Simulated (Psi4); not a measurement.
# UPW6B95/DZP (density fitting, Cartesian functions) run of BNH4S (SMILES NBS)

Aim: the energy change on altering one bond length of BNH4S at UPW6B95/DZP (density fitting, Cartesian functions), from 2 runs. 

The results are computed with Psi4 1.11.

6 further runs of the same task are left out: 1 that didn't finish, 5 set aside as unsound or not needed.

**1. The structure to begin with**

BNH4S: 7 atoms, total charge 0, spin state singlet. SMILES: `NBS`. The shape is that of a PBE0-D4/def2-TZVP optimisation. This is one conformer, not always the lowest.

Bond lengths: N1–B2 1.391 Å, B2–S3 1.816 Å, N1–H4 1.006 Å, N1–H5 1.004 Å, B2–H6 1.194 Å, S3–H7 1.339 Å. Angles: N1–B2–S3 120.0°, N1–B2–H6 119.9°, S3–B2–H6 120.1°, B2–N1–H4 124.2°, B2–N1–H5 121.9°, B2–S3–H7 96.3°, H4–N1–H5 113.8°.

**2. Energy and forces at UPW6B95/DZP (density fitting, Cartesian functions)**

Input file bh4ns.xyz:

```xyz
7
BH4NS
N     -0.919200     0.393200    -0.612100
B      0.157000     0.144300     0.234100
S      1.088800    -1.407600     0.086000
H     -1.235600    -0.240300    -1.326500
H     -1.454400     1.241200    -0.555600
H      0.466100     0.952200     1.056600
H      1.958600    -1.151000     1.071800
```

Input file calc.py:

```python
import psi4

psi4.set_memory('1600 MB')
psi4.set_num_threads(1)
psi4.set_output_file('run.log', False)

with open('bh4ns.xyz') as f:
    atoms = ''.join(f.readlines()[2:])
m = psi4.geometry('0 1\n' + atoms + 'symmetry c1')

psi4.set_options({
    'basis': 'DZP',
    'reference': 'uks',
    'scf_type': 'df',
})

result = psi4.gradient('pw6b95')
print('gradient / Eh bohr^-1')
print(result.np.round(6))
```

On the command line:

```sh
$ python calc.py
```

run.log, shortened:

```text
[...]
  Running in c1 symmetry.
[...]
  Nuclear repulsion =   89.580008286477721
[...]
  Multiplicity = 1
[...]
  Nalpha       = 16
  Nbeta        = 16
[...]
    Number of basis functions: 76
[...]
   @DF-UKS iter   1:  -480.42697582981498   -2.38342e-01   9.93569e-03 ADIIS/DIIS
[...]
   @DF-UKS iter  11:  -480.69179074586964   -5.40012e-12   5.21548e-09 DIIS
[...]
   @S^2 Observed:                0.000000000E+00
[...]
    Orbital Energies [Eh]
    ---------------------
    Alpha Occupied:
       1A    -89.244484     2A    -14.473548     3A     -8.029063
       4A     -6.864196     5A     -5.964494     6A     -5.960451
       7A     -5.957342     8A     -0.900135     9A     -0.746599
      10A     -0.541794    11A     -0.535084    12A     -0.412934
      13A     -0.411549    14A     -0.333637    15A     -0.316440
      16A     -0.259182
    Alpha Virtual:
      17A      0.029530    18A      0.057165    19A      0.085597
      20A      0.107092    21A      0.134866    22A      0.200691
      23A      0.207303    24A      0.227397    25A      0.294289
[...]
  @DF-UKS Final Energy:  -480.69179074586964
   => Energetics <=
    Nuclear Repulsion Energy =             89.5800082864777210
    One-Electron Energy =                -838.1648709874447150
    Two-Electron Energy =                 296.1841633815885189
    DFT Exchange-Correlation Energy =     -28.2910914264911177
    Empirical Dispersion Energy =           0.0000000000000000
    VV10 Nonlocal Energy =                  0.0000000000000000
    Total Energy =                       -480.6917907458696391
[...]
 Multipole Moments:
 ------------------------------------------------------------------------------------
     Multipole            Electronic (a.u.)      Nuclear  (a.u.)        Total (a.u.)
 ------------------------------------------------------------------------------------
 L = 1.  Multiply by 2.5417464519 to convert [e a0] to [Debye]
 Dipole X            :          0.9470602           -1.4484414           -0.5013812
 Dipole Y            :         -1.8168734            2.2905783            0.4737049
 Dipole Z            :         -0.3084657            0.1501570           -0.1583087
 Magnitude           :                                                    0.7077012
[...]
  -Total Gradient:
     Atom            X                  Y                   Z
    ------   -----------------  -----------------  -----------------
       1        0.003599696937    -0.000820072432     0.002835055912
       2       -0.004647320498    -0.000396328170    -0.004616929219
       3       -0.001198597731    -0.000797283877    -0.001653661576
       4        0.000374981456     0.000654667752     0.000783952775
       5        0.000311050452    -0.001207325671    -0.000502395412
       6        0.000668439087     0.002273347103     0.002122015464
       7        0.000843058654     0.000309394610     0.000997062463
[...]
```

The script printed:

```text
gradient / Eh bohr^-1
[[ 0.0036   -0.00082   0.002835]
 [-0.004647 -0.000396 -0.004617]
 [-0.001199 -0.000797 -0.001654]
 [ 0.000375  0.000655  0.000784]
 [ 0.000311 -0.001207 -0.000502]
 [ 0.000668  0.002273  0.002122]
 [ 0.000843  0.000309  0.000997]]
```

Run time: 9 s. Hardware: 1 thread of Intel Xeon 6975P-C (Granite Rapids), shared host; peak memory 0.88 GiB.

**3. The distorted shape at the same level**

Input file bh4ns.xyz:

```xyz
7
BH4NS
N     -0.972732     0.478019    -0.606449
B      0.103468     0.229119     0.239751
S      1.035268    -1.322781     0.091651
H     -1.289132    -0.155481    -1.320849
H     -1.454400     1.241200    -0.555600
H      0.412568     1.037019     1.062251
H      1.905068    -1.066181     1.077451
```

Input file calc.py:

```python
import psi4

psi4.set_memory('1600 MB')
psi4.set_num_threads(1)
psi4.set_output_file('run.log', False)

with open('bh4ns.xyz') as f:
    atoms = ''.join(f.readlines()[2:])
geom = psi4.geometry('0 1\n' + atoms + 'symmetry c1')

options = {'basis': 'DZP', 'reference': 'uks', 'scf_type': 'df', 'guess_mix': True}
psi4.set_options(options)

e_tot, wfn = psi4.gradient('PW6B95', return_wfn=True)
print('gradient / Eh bohr^-1')
print(e_tot.np.round(6))
print(f'energy = {wfn.energy():.10f} Eh')
```

On the command line:

```sh
$ python calc.py
```

run.log, shortened:

```text
[...]
  Running in c1 symmetry.
[...]
  Nuclear repulsion =   90.123420082394787
[...]
  Multiplicity = 1
[...]
  Nalpha       = 16
  Nbeta        = 16
[...]
    Number of basis functions: 76
[...]
   @DF-UKS iter   1:  -480.41139690631906   -1.89380e-01   1.00733e-02 ADIIS/DIIS
[...]
   @DF-UKS iter  14:  -480.68032358801401   -1.04592e-11   5.66708e-09 DIIS
[...]
   @S^2 Observed:                6.394884622E-14
[...]
  @DF-UKS Final Energy:  -480.68032358801401
   => Energetics <=
    Nuclear Repulsion Energy =             90.1234200823947873
    One-Electron Energy =                -839.1222884664789490
    Two-Electron Energy =                 296.6441572196050629
    DFT Exchange-Correlation Energy =     -28.3256124235348956
    Empirical Dispersion Energy =           0.0000000000000000
    VV10 Nonlocal Energy =                  0.0000000000000000
    Total Energy =                       -480.6803235880140051
[...]
 Multipole Moments:
 ------------------------------------------------------------------------------------
     Multipole            Electronic (a.u.)      Nuclear  (a.u.)        Total (a.u.)
 ------------------------------------------------------------------------------------
 L = 1.  Multiply by 2.5417464519 to convert [e a0] to [Debye]
 Dipole X            :          0.9225448           -1.4007500           -0.4782052
 Dipole Y            :         -1.7726017            2.2150134            0.4424118
 Dipole Z            :         -0.3023005            0.1451225           -0.1571779
 Magnitude           :                                                    0.6701592
[...]
  -Total Gradient:
     Atom            X                  Y                   Z
    ------   -----------------  -----------------  -----------------
       1       -0.064382781204     0.108486404089     0.011060021130
       2       -0.005257349265     0.001452411859    -0.003971050698
       3       -0.001193774178    -0.001258970253    -0.001953494299
       4       -0.001093277000     0.001653530072     0.000064194573
       5        0.070203342340    -0.112860016235    -0.008481111792
       6        0.000882574847     0.002123429161     0.002224182641
       7        0.000797822097     0.000421736200     0.001028686369
[...]
```

On the terminal:

```text
gradient / Eh bohr^-1
[[-6.43830e-02  1.08486e-01  1.10600e-02]
 [-5.25700e-03  1.45200e-03 -3.97100e-03]
 [-1.19400e-03 -1.25900e-03 -1.95300e-03]
 [-1.09300e-03  1.65400e-03  6.40000e-05]
 [ 7.02030e-02 -1.12860e-01 -8.48100e-03]
 [ 8.83000e-04  2.12300e-03  2.22400e-03]
 [ 7.98000e-04  4.22000e-04  1.02900e-03]]
energy = -480.6803235880 Eh
```

Run time: 11 s. Hardware: 1 thread of Intel Xeon 6975P-C (Granite Rapids), shared host; peak memory 0.88 GiB.

**4. What came out**

Level: UPW6B95/DZP (density fitting, Cartesian functions).

```
                                                         quantity          value
                                        first shape: total energy  -480.69179 Eh
                                       first shape: dipole moment         1.80 D
                                         first shape: HOMO energy       -7.05 eV
                                         first shape: LUMO energy        0.80 eV
                                       first shape: HOMO–LUMO gap        7.86 eV
                            first shape: largest force on an atom     0.337 eV/Å
                                    distorted shape: total energy  -480.68032 Eh
                                   distorted shape: dipole moment         1.70 D
                                     distorted shape: HOMO energy       -7.08 eV
                                     distorted shape: LUMO energy        0.77 eV
                                   distorted shape: HOMO–LUMO gap        7.85 eV
                        distorted shape: largest force on an atom     6.849 eV/Å
energy change with the N1–H5 bond shortened from 1.004 to 0.904 Å       0.312 eV
```

In words: With the N1–H5 bond shortened from 1.004 to 0.904 Å the energy rises by 0.31 eV (30.1 kJ/mol). The first shape isn't relaxed at this level, so the change isn't measured from a minimum. The largest force (first shape) is 0.34 eV/Å: the shape isn't a stationary point for this species at this level.
